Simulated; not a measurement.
Rock-salt TiC

These are PBE (plane waves, PAW) values and carry that method's errors.

Settings: plane-wave cutoff 500 eV, 10×14×1 k mesh (along the axes of the cell as run), Fermi–Dirac smearing 0.05 eV, scalar-relativistic PAW data made under PBE.

Cell: relaxed at this level.

```
Quantity                              Value
--------------------------------  ---------
surface energy of the (110) face  3.63 J/m²
work function of the (110) face     3.91 eV
```

The slab of 16 atoms is relaxed and unreconstructed.

The result took around 16 core-minutes (rough).
